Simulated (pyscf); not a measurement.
Rearrangement: cyclic C₃H₂O (SMILES O=c1cc1) -> HC≡C–CH=O

Gas phase, singlet surface, charge 0. Bonds broken: C2–C3, C4–H6. Bonds formed: C2–H6. Optimised with ωB97X-D3(BJ)/def2-SVP in PySCF. Correlated levels are frozen-core, on RHF or UHF. ΔMP2 is the change of the MP2 total energy from the triple- to the quadruple-zeta basis.

Transition state (Å):

```xyz
6

O      1.8965     1.5853    -0.3855
C      1.0944     0.7510    -0.1993
C     -0.8944    -0.9473    -0.3147
C      0.1325    -0.1559    -0.1203
H     -1.1638    -1.6780     0.4584
H      1.0247    -0.0397     0.9489
```

One imaginary mode, 1312i cm⁻¹; descent along it reached the two sides named.

| bond | change | reactant side (Å) | saddle | product side |
|---|---|---|---|---|
| C2–C3 | breaks | 1.434 | 2.6 | 2.7 |
| C4–H6 | breaks | 1.092 | 1.397 | 2.176 |
| C2–H6 | forms | 2.461 | 1.396 | 1.116 |

Electronic energies relative to the reactant's lowest minimum found (eV):

```csv
level,barrier,reaction energy,reverse barrier
ωB97X-D3(BJ)/def2-TZVP,2.85,-0.01,2.86
PBE/def2-TZVP,2.36,+0.01,2.34
r²SCAN/def2-TZVP,2.45,+0.01,2.44
B3LYP-D3(BJ)/def2-TZVP,2.46,-0.19,2.65
PBE0-D3(BJ)/def2-TZVP,2.68,+0.09,2.59
M06-2X/def2-TZVP,2.84,-0.03,2.87
ωB97M-D3(BJ)/def2-TZVP,2.69,-0.12,2.81
HF/def2-TZVP,2.98,-0.20,3.19
MP2/def2-QZVPP,2.93,-0.25,3.18
CCSD/def2-TZVPP,2.80,-0.29,3.09
CCSD(T)/def2-TZVPP,2.67,-0.29,2.97
CCSD(T)/def2-TZVPP + ΔMP2(QZVPP),2.69,-0.28,2.97
```

With CCSD(T)/def2-TZVPP + ΔMP2(QZVPP) energies and thermal terms (ideal gas, 1 atm, RRHO with modes under 100 cm⁻¹ raised to 100, one conformer, R ln 2 for rigid chiral ones), in eV:

```
T (K)   ΔH‡   ΔG‡     ΔH     ΔG
-----  ----  ----  -----  -----
298    2.52  2.48  -0.28  -0.33
600    2.53  2.45  -0.27  -0.39
900    2.52  2.41  -0.27  -0.45
1200   2.51  2.37  -0.27  -0.51
```

This is the saddle that the search found; another between the same sides may lie lower. The CCSD(T) − MP2 part came from the unnamed code, without density fitting, on the same reference.
